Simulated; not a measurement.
Input file:

```yaml
crystal:
  periodic: [false, false, false]
  atoms:
    - {symbol: Si, position_ang: [-0.014893, -0.394753, 1.815293]}
    - {symbol: P, position_ang: [-0.015727, 0.676743, 0.010139]}
    - {symbol: Si, position_ang: [0.032237, -0.351586, -1.826475]}
basis:
  gaussian: {orbitals: def2-SVPD}
magnetization: {spin_polarized: false, initial_magnetization: 1}
correlation: {active_space: {ras: {orbitals: [6, 1, 50], electrons: 13, max_holes: 2, max_particles: 2}, fixed_orbitals: true}}
accuracy: high
```

```sh
$ dft run in.yaml --threads 1 --pin off --events-out ev --progress --plain --max-ram 2393MiB
```

Log:

```
1221 factors; integrals over basis functions are off by at most 3.7e-9 eV
mean field evaluation 1: about -24984.8855 eV, gradient 1.1e1 eV
mean field evaluation 2: about -24984.9543 eV, gradient 1.1e1 eV
mean field evaluation 4: about -24985.6973 eV, gradient 2.1e0 eV
mean field evaluation 8: about -24985.7618 eV, gradient 3.1e-1 eV
mean field evaluation 16: about -24985.7631 eV, gradient 2.6e-2 eV
mean field evaluation 32: about -24978.7006 eV, gradient 1.8e1 eV
mean field evaluation 64: about -24985.5896 eV, gradient 8.5e-2 eV
mean field evaluation 96: about -24985.7550 eV, gradient 1.1e0 eV
mean field evaluation 128: about -24985.7161 eV, gradient 4.8e-1 eV
mean field evaluation 160: about -24985.5677 eV, gradient 3.1e-4 eV
mean field evaluation 192: about -24985.5873 eV, gradient 1.2e-1 eV
mean field -24985.78098713 eV, -918.2105153065 hartree, gradient 9.3e-8 eV, S^2 0.750000; 16 other end points of the search recorded, 0 dependent functions left out
reference -24985.78098713 eV, -918.2105153065 hartree; 22, 21 occupied and 50, 51 virtual orbitals, 1221 factors
state -24993.13260206 eV, -918.4806821719 hartree
Total energy: -24993.13260206 eV, -918.4806821719 hartree
```

Ran on 1 thread of AMD EPYC 9R45, shared host: 18 s wall, 0.22 GiB peak host memory.
